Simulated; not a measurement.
in.yaml

```yaml
crystal:
  periodic: [false, false, false]
  atoms:
    - {symbol: Ge, position_ang: [0.000000, 0.059541, 0.505922]}
    - {symbol: B, position_ang: [0.000000, 0.451319, -1.675815]}
    - {symbol: N, position_ang: [0.000000, -0.753893, -1.154331]}
    - {symbol: H, position_ang: [0.000000, 1.344614, -2.445184]}
basis:
  gaussian: {orbitals: STO-3G}
total_charge: 1
magnetization: {spin_polarized: true, initial_magnetization: 0}
correlation: {method: ccsdt_q, electrons: all}
output: {forces: true}
```

```sh
$ dft run in.yaml --threads 1 --pin off --events-out ev --progress --plain --max-ram 2393MiB
```

Log:

```
426 factors; integrals over basis functions are off by at most 4.1e-8 eV
mean field evaluation 1: about -57958.5163 eV, gradient 3.3e1 eV
mean field evaluation 2: about -57958.5384 eV, gradient 3.3e1 eV
mean field evaluation 4: about -57966.2853 eV, gradient 2.2e0 eV
mean field evaluation 8: about -57966.3585 eV, gradient 1.3e-3 eV
mean field evaluation 16: about -57966.3873 eV, gradient 4.2e-2 eV
mean field evaluation 32: about -57966.3551 eV, gradient 2.7e-2 eV
mean field evaluation 64: about -57963.0084 eV, gradient 2.0e0 eV
mean field evaluation 96: about -57963.2491 eV, gradient 1.8e-1 eV
mean field evaluation 128: about -57963.1270 eV, gradient 1.3e0 eV
mean field evaluation 160: about -57958.9977 eV, gradient 4.8e-2 eV
mean field evaluation 192: about -57954.3555 eV, gradient 4.1e1 eV
mean field evaluation 224: about -57955.9889 eV, gradient 5.2e-3 eV
mean field evaluation 256: about -57963.1629 eV, gradient 7.3e-4 eV
mean field -57966.38671474 eV, -2130.2254207385 hartree, gradient 1.8e-6 eV, S^2 0.235424; 8 other end points of the search recorded, 0 dependent functions left out
determinant -57966.38671474 eV, -2130.2254207385 hartree, with singles and doubles -57971.40164244 eV, -2130.4097159325 hartree
determinant -57963.25031122 eV, -2130.1101600353 hartree, with singles and doubles -57967.78321340 eV, -2130.2767411177 hartree
determinant -57963.16285125 eV, -2130.1069459404 hartree, with singles and doubles -57966.69869734 eV, -2130.2368858876 hartree
determinant -57966.35515760 eV, -2130.2242610350 hartree, with singles and doubles -57971.40387030 eV, -2130.4097978046 hartree
determinant -57966.38671474 eV, -2130.2254207385 hartree, with singles and doubles -57971.40501530 eV, -2130.4098398825 hartree
determinant -57966.35515760 eV, -2130.2242610350 hartree, with singles and doubles -57971.40460476 eV, -2130.4098247955 hartree
mean field evaluation 288: about -57966.3552 eV, gradient 3.7e-6 eV
reference -57966.35515760 eV, -2130.2242610350 hartree; 22, 22 occupied and 7, 7 virtual orbitals, 426 factors
Error: the run needs more than the 2.33 GiB of memory given, because the steps of its equations don't fit beside its arrays
refused for memory
```

The run gave no result to rely on (out of memory).

Ran on 1 thread of Arm Neoverse V2, shared host: 53 s wall, 2.4 GiB peak host memory.
